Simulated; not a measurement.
Species: chloro(dimethyl)borane, C$_{2}$H$_{6}$BCl, charge 0, multiplicity 1. 
Structure (B3LYP-D3(BJ)/def2-TZVP minimum search):
```xyz
10

C      1.4255    -0.9875    -0.4063
B      0.0192    -0.3520    -0.1827
C     -1.3160    -1.0184    -0.6351
Cl    -0.0670     1.2264     0.6367
H      1.3875    -2.0783    -0.4510
H      2.1747    -0.6750     0.3208
H      1.7812    -0.6533    -1.3905
H     -1.6549    -1.6609     0.1891
H     -2.1209    -0.3108    -0.8325
H     -1.1825    -1.6752    -1.4977
```


Quantity: enthalpy of formation at 298 K (from the atomisation energy, B3LYP-D3(BJ)/def2-TZVP harmonic zero-point and thermal terms from the program, and the atoms' enthalpies of formation in the G2/97 table, which holds older values for B and Si; no spin-orbit terms, and no core term in the frozen-core levels), in kJ/mol. Valence correlation only, unless marked. Open shells are spin-unrestricted. Spin-orbit coupling is left out. No relativistic terms. The coupled-cluster limit lacks core correlation, which all-electron functionals hold. CBS marks a two-point X^-3 extrapolation of the correlation energy; Hartree-Fock from the larger set. [CCSD(T)-MP2]/basis is that difference in the basis named.

```
level                                                                 program  enthalpy of formation at 298 K (kJ/mol)  minus last row
-------------------------------------------------------------  --------------  ---------------------------------------  --------------
PBE-D3(BJ)/def2-TZVPD                                         unnamed + dftd3                                   -291.2           -74.1
BLYP/def2-TZVPD                                                       unnamed                                   -162.1            55.0
r2SCAN-D4/def2-TZVPD                                          unnamed + dftd4                                   -252.4           -35.3
PBE0/def2-SVP                                                         unnamed                                   -277.9           -60.8
PBE0-D3(BJ)/def2-TZVPD                                        unnamed + dftd3                                   -257.7           -40.6
PBE0-D4/def2-TZVP                                             unnamed + dftd4                                   -256.3           -39.2
PBE0-D4/def2-TZVPD                                            unnamed + dftd4                                   -256.3           -39.2
LC-wPBE-D3(BJ)/def2-TZVPD                                     unnamed + dftd3                                   -239.1           -22.0
LC-wPBE-D4/def2-TZVPD                                         unnamed + dftd4                                   -241.0           -23.9
B2GP-PLYP-D4/def2-TZVPD                                       unnamed + dftd4                                   -187.5            29.6
PBE-QIDH/def2-TZVPD                                                   unnamed                                   -220.2            -3.1
MP2/6-31G*                                                            unnamed                                     34.4           251.5
RI-MP2/aug-cc-pV(Q+d)Z                                                unnamed                                   -242.9           -25.8
RI-MP2/cc-pV(Q+d)Z                                                    unnamed                                   -236.5           -19.4
SCS-MP2/cc-pV(T+d)Z                                                   unnamed                                   -166.6            50.5
CCSD/6-31G                                                            unnamed                                    292.9           510.0
CCSD/aug-cc-pV(D+d)Z                                                  unnamed                                     39.4           256.5
CCSD(T)/6-31G                                                         unnamed                                    276.8           493.9
CCSD(T)/aug-cc-pV(T+d)Z                                               unnamed                                   -153.1            64.0
RI-MP2/CBS(cc-pV(T+d)Z,cc-pV(Q+d)Z)+[CCSD(T)-MP2]/cc-pV(T+d)Z         unnamed                                   -220.7            -3.6
CCSD(T)/CBS(aug-cc-pV(T+d)Z,aug-cc-pV(Q+d)Z)                          unnamed                                   -217.1             0.0
```
